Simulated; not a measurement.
Born–Oppenheimer molecular dynamics of BH3O (5 atoms, charge 0, multiplicity 1). It starts from a relaxed structure.

Method: RKS PBE0-D4/def2-mTZVP.

```
ensemble                      : NVE (velocity Verlet)
time step                     : 2.5 fs
steps asked                   : 40
starting velocities drawn for : 700 K
seed                          : 178701
```

First frame:

```xyz
5
Properties=species:S:1:pos:R:3
B -0.016 -0.023 0.006
O 0.000 -0.115 1.353
H -0.881 -0.176 1.740
H 1.043 0.057 -0.541
H -1.056 -0.024 -0.592
```

Question: What does the run give?

Answer: All steps were run.

| Property | Result |
| --- | --- |
| steps done | 40 |
| time covered | 100 fs |
| mean temperature over the second half | 353 K |
| spread of the potential energy over the second half | 7.0 meV per atom |
| mean potential energy of the second half above the start | 31.0 meV per atom |

The conserved energy wandered by up to 6.9 meV per atom (net 6.1 meV per atom), which is poor conservation. The temperature averaged 0.50 of the 700 K drawn at the start: a run that starts near a minimum puts about half its kinetic energy into the potential. A step of 2.5 fs is long for free X–H stretches (periods near 10 fs) and can bias their spread and the temperature. A run of 0.1 ps of so small a system gives no equilibrium averages.

Question: What happens to the structure?

Answer: The same pairs are bonded in the first frame and the last. Pairs count as bonded within 1.25 times the sum of covalent radii (0.12 Å more for H–H). Another seed would give other details.

Question: How do temperature and energy run in time?

Answer: 
```json
{"time (fs)": "0.0", "T (K)": "700", "potential energy less start (eV)": "0.000", "conserved less start (meV/atom)": "0.00"}
{"time (fs)": "5.0", "T (K)": "254", "potential energy less start (eV)": "0.199", "conserved less start (meV/atom)": "5.17"}
{"time (fs)": "10.0", "T (K)": "159", "potential energy less start (eV)": "0.235", "conserved less start (meV/atom)": "5.09"}
{"time (fs)": "15.0", "T (K)": "564", "potential energy less start (eV)": "0.077", "conserved less start (meV/atom)": "4.85"}
{"time (fs)": "20.0", "T (K)": "278", "potential energy less start (eV)": "0.194", "conserved less start (meV/atom)": "6.06"}
{"time (fs)": "25.0", "T (K)": "278", "potential energy less start (eV)": "0.182", "conserved less start (meV/atom)": "3.66"}
{"time (fs)": "30.0", "T (K)": "439", "potential energy less start (eV)": "0.115", "conserved less start (meV/atom)": "2.70"}
{"time (fs)": "35.0", "T (K)": "299", "potential energy less start (eV)": "0.173", "conserved less start (meV/atom)": "3.53"}
{"time (fs)": "40.0", "T (K)": "381", "potential energy less start (eV)": "0.153", "conserved less start (meV/atom)": "5.85"}
{"time (fs)": "45.0", "T (K)": "309", "potential energy less start (eV)": "0.178", "conserved less start (meV/atom)": "5.33"}
{"time (fs)": "50.0", "T (K)": "264", "potential energy less start (eV)": "0.196", "conserved less start (meV/atom)": "5.37"}
{"time (fs)": "55.0", "T (K)": "482", "potential energy less start (eV)": "0.098", "conserved less start (meV/atom)": "2.58"}
{"time (fs)": "60.0", "T (K)": "347", "potential energy less start (eV)": "0.153", "conserved less start (meV/atom)": "3.17"}
{"time (fs)": "65.0", "T (K)": "252", "potential energy less start (eV)": "0.198", "conserved less start (meV/atom)": "4.86"}
{"time (fs)": "70.0", "T (K)": "361", "potential energy less start (eV)": "0.155", "conserved less start (meV/atom)": "4.75"}
{"time (fs)": "75.0", "T (K)": "366", "potential energy less start (eV)": "0.160", "conserved less start (meV/atom)": "6.01"}
{"time (fs)": "80.0", "T (K)": "345", "potential energy less start (eV)": "0.157", "conserved less start (meV/atom)": "3.90"}
{"time (fs)": "85.0", "T (K)": "382", "potential energy less start (eV)": "0.136", "conserved less start (meV/atom)": "2.60"}
{"time (fs)": "90.0", "T (K)": "295", "potential energy less start (eV)": "0.172", "conserved less start (meV/atom)": "3.07"}
{"time (fs)": "95.0", "T (K)": "443", "potential energy less start (eV)": "0.123", "conserved less start (meV/atom)": "4.57"}
{"time (fs)": "100.0", "T (K)": "258", "potential energy less start (eV)": "0.202", "conserved less start (meV/atom)": "6.13"}
```

Time of the run: 25 s on 1 thread of Arm Neoverse V2 (shared host), peak memory 0.087 GiB.
